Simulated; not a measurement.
NaI (rock salt, Fm-3m), PBE in a plane-wave PAW code, all energies at zero smearing, with the estimated change up to a 700 eV cutoff added, with one set of potentials and settings (totals compare only within such a set). Cell of 2 atoms (1 Na, 1 I): -9001.887 eV.

```tsv
element	reference phase	E (eV/atom)
Na	P6_3/mmc, 2 atoms in the cell	-1486.4171
I	Cmce, 4 atoms in the cell	-7512.9095
```

Formation energy per atom, worked out: (-9001.887 − 1×(-1486.4171) − 1×(-7512.9095))/2 = -1.280 eV/atom (-124 kJ per mol of atoms), at 0 K, without zero-point energy or fitted corrections.

Measured, for comparison: ΔH_f (eV/atom) -1.49 [room temperature; 298 K; as given in McBride, Gordon, Reno, NASA TM-4513 (1993)] against -1.28. The calculation is for a static lattice.

Symmetry was held in the PBE relaxation; phonons on a q-mesh show no instability. The references are the lowest solids computed at this level, not always the standard phases. Spin–orbit coupling is left out wherever it is not named.

Potentials: the later of the program's two PAW sets.
